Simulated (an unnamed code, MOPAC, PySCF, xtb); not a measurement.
Noncovalent pair: CH4 (SMILES C) (first 5 atoms) with C2H4 (SMILES C=C); geometry from B3LYP-D3(BJ)/def2-TZVP.
(charge 0, multiplicity 1):
```xyz
11

C     -0.0239     0.0088    -0.1042
H     -0.3670     1.0058    -0.3776
H      0.8961     0.0877     0.4735
H     -0.7879    -0.4864     0.4934
H      0.1627    -0.5701    -1.0077
C      0.2387    -0.6317     3.7222
C     -0.1983     0.6168     3.6519
H      0.4155    -1.1210     4.6725
H      0.4377    -1.2153     2.8318
H     -0.3744     1.1046     2.7012
H     -0.3974     1.2013     4.5420
```

Monomers are frozen at their geometry in the pair; levels with a basis set take the counterpoise correction. Rows marked so take none.

Frozen-core correlation. CBS(a, b) extrapolates the correlation energy as X⁻³ and adds the Hartree–Fock energy of set b. Rows in 3-21G, 6-31G* carry no dispersion term and start afresh at each structure (6-31G* with six Cartesian d functions). The state that PM7 reach isn't checked; PM7 holds dispersion and hydrogen-bond terms.

Programs: unnamed code (Gaussian orbitals); MOPAC for PM7 (differences of heats of formation); PySCF for 3-21G rows, 6-31G* rows, the dispersion terms; xtb for the GFN methods. Values without a source in brackets are computed.

| level | interaction energy (meV) |
|---|---|
| PM7 | -30.6 |
| GFN2-xTB | -26.9 |
| HF/3-21G (no counterpoise) | 3.2 |
| HF/6-31G* (no counterpoise) | 13.7 |
| BLYP-D4/def2-TZVPPD | -27.8 |
| PBE0/def2-TZVPPD | -7.9 |
| M06-2X/6-31G* (no counterpoise) | -44.5 |
| MP2/aug-cc-pVTZ | (withheld) |
| MP2/CBS(aug-cc-pVDZ, aug-cc-pVTZ) + ΔCCSD(T)/aug-cc-pVDZ | (withheld) |

Q: Complete the blanks.

A: 
- MP2/aug-cc-pVTZ, interaction energy (meV): -35.7
- MP2/CBS(aug-cc-pVDZ, aug-cc-pVTZ) + ΔCCSD(T)/aug-cc-pVDZ, interaction energy (meV): -38.6

The unnamed code is an electronic-structure program.
